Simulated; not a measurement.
Input for the program: R-PBE/def2-TZVPPD on CH2F2 (SMILES FCF) with ghost functions. Files ending in .json are basis or fitting sets from the Basis Set Exchange.

Input:
```yaml
crystal:
  periodic: [false, false, false]
  atoms:
    - {symbol: F, position_ang: [-1.07532381, 0.15584473, 3.13907350]}
    - {symbol: C, position_ang: [0.25113776, 0.12830275, 3.47351965]}
    - {symbol: F, position_ang: [0.48806914, -1.00700982, 4.18482133]}
    - {symbol: H, position_ang: [0.46264734, 0.99132219, 4.10622205]}
    - {symbol: H, position_ang: [0.83739362, 0.10170238, 2.55471946]}
basis:
  gaussian:
    orbitals: def2-TZVPPD.json
    ghost_atoms:
      - {symbol: C, position_ang: [0.59922706, 0.01699189, -0.69717942]}
      - {symbol: C, position_ang: [-0.35211841, -0.06359447, 0.02537379]}
      - {symbol: H, position_ang: [1.43727515, 0.08577140, -1.34713562]}
      - {symbol: H, position_ang: [-1.18549028, -0.13471466, 0.68289286]}
hamiltonian:
  xc: {name: PBE}
scf: {lower_state_search: off}
```

Program output:

```
WARN dft: RAYON_NUM_THREADS=1 ignored (pool sized by the plan → 1); use --threads N
Functional definition: PBE
these checks for a lower state are left out or cut short: stability, starts, cluster_reference, orbital_swaps, neighbouring_geometries, increment
integrals: 0.15 GiB planned
1102 factors; their error is unknown
mean field: 1.18 GiB planned
mean field evaluation 1: about -6497.5338 eV, gradient 3.4e1 eV
mean field evaluation 2: about -6496.1030 eV, gradient 4.7e1 eV
mean field evaluation 4: about -6499.5727 eV, gradient 3.1e0 eV
mean field evaluation 8: about -6499.5697 eV, gradient 4.3e-1 eV
mean field evaluation 16: about -6499.5699 eV, gradient 2.5e-6 eV
mean field -6499.56994165 eV, -238.8547897891 hartree, gradient 2.5e-6 eV, S^2 0.000000; 0 other end points of the search recorded, 0 dependent functions left out
reference -6499.56998920 eV, -238.8547915363 hartree; 13, 13 occupied and 246, 246 virtual orbitals, 1102 factors
Total energy: -6499.56998920 eV, -238.8547915363 hartree
Checks for a lower state left out: stability, starts, cluster_reference, orbital_swaps, neighbouring_geometries, increment
```

The calculation finished and met its thresholds.

Cost: around 1.2 core-seconds (rough).
